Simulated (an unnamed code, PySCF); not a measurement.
Reaction (SMILES): CN (CH5N) [methanamine] -> [CH3] (CH3) + [NH2] (NH2) (the C-N bond at the site shown breaks; other sites are not compared here)
Each molecule is optimised on its own at B3LYP-D3(BJ)/def2-TZVP (unnamed code).
Geometry of the first species:
```xyz
7

C      0.0542     0.7048     0.0003
N      0.0439    -0.7575     0.0005
H     -0.9369     1.1793    -0.0070
H     -0.4495    -1.1127     0.8106
H     -0.4377    -1.1131    -0.8166
H      0.5892     1.0603     0.8824
H      0.6020     1.0600    -0.8741
```
Charge 0, spin multiplicity 1.

Quantity: bond dissociation energy (enthalpy at 298 K, with B3LYP-D3(BJ) rigid-rotor harmonic-oscillator terms from PySCF), in kcal/mol. Cores are frozen in the correlated levels unless marked. Open shells are spin-unrestricted. No spin-orbit coupling. Non-relativistic. CBS(X,Y): correlation extrapolated as X^-3; Hartree-Fock from the larger set. [CCSD(T)-MP2]/basis is that difference in the basis named.

From measured enthalpies of formation at 298 K: 85.1 kcal/mol (CN (CH5N) -5.0, ATcT 1.112; [CH3] (CH3) 35.0, ATcT 1.112; [NH2] (NH2) 45.1, G2/97 table). It holds spin-orbit effects, which the calculations lack, and core correlation, which the frozen-core levels lack. This is an older compilation, not checked against later work.

| level | program | bond dissociation energy (kcal/mol) | error against measurement |
|---|---|---|---|
| HF/6-31G | unnamed code | 48.7 | -36.4 |
| HF-D3(BJ)/def2-TZVPD | PySCF + dftd3 | 55.5 | -29.6 |
| LC-wPBE-D4/def2-TZVPD | unnamed code + dftd4 | 83.2 | -1.9 |
| MP2/def2-TZVPP | unnamed code | 87.8 | 2.7 |
| CCSD(T)/def2-SVPD | unnamed code | 82.4 | -2.7 |
| RI-MP2/CBS(def2-TZVPP,def2-QZVPP)+[CCSD(T)-MP2]/def2-TZVPP | unnamed code | 84.7 | -0.4 |
| RI-MP2/CBS(aug-cc-pVTZ,aug-cc-pVQZ)+[CCSD(T)-MP2]/aug-cc-pVTZ | unnamed code | 84.5 | -0.6 |
